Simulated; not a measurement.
Input file:

```yaml
crystal:
  periodic: [false, false, false]
  atoms:
    - {symbol: W, position_ang: [0.000000, 0.000000, 0.000000]}
    - {symbol: F, position_ang: [0.000000, 0.000000, 1.838237]}
basis:
  gaussian: {orbitals: def2-SVP, point_charges: [{charge: 0.50, position_ang: [4.321, -0.012, -0.939]}]}
magnetization: {spin_polarized: false, initial_magnetization: 5}
hamiltonian: {xc: hf}
output: {forces: true, orbitals: {seedname: orbitals}}
```

```sh
$ dft run in.yaml --threads 1 --pin off --events-out ev --progress --plain --max-ram 2393MiB
```

Output:

```
443 factors; integrals over basis functions are off by at most 1.0e-3 eV
mean field evaluation 1: about -4508.2145 eV, gradient 2.5e1 eV
mean field evaluation 2: about -4508.3279 eV, gradient 2.5e1 eV
mean field evaluation 4: about -4510.0610 eV, gradient 1.7e0 eV
mean field evaluation 8: about -4510.0845 eV, gradient 2.0e-1 eV
mean field evaluation 16: about -4491.4896 eV, gradient 2.3e2 eV
mean field evaluation 32: about -4508.8036 eV, gradient 2.1e0 eV
mean field evaluation 64: about -4508.8220 eV, gradient 4.8e-1 eV
mean field evaluation 96: about -4508.7540 eV, gradient 1.1e-1 eV
mean field -4510.08489569 eV, -165.7425628712 hartree, gradient 2.7e-5 eV, S^2 8.750000; 0 other end points of the search recorded, 0 dependent functions left out
the calculation of the forces begins
reference -4510.08489569 eV, -165.7425628712 hartree; 14, 9 occupied and 32, 37 virtual orbitals, 443 factors
Total energy: -4510.08489569 eV, -165.7425628712 hartree
Atom 0 at     0.000000     0.000000     0.000000 Å, force    -0.055102     0.000153    -2.858238 eV/Å
Atom 1 at     0.000000     0.000000     1.838237 Å, force     0.060847    -0.000169     2.831104 eV/Å
Dipole moment:    -0.230383     0.000640    -0.659699 e Å
```

Forces (eV/Å):
```
W   -0.055  0.000 -2.858
F    0.061  0.000  2.831
```

Ran on 1 thread of Arm Neoverse V2, shared host: 0.66 s wall, 0.08 GiB peak host memory.
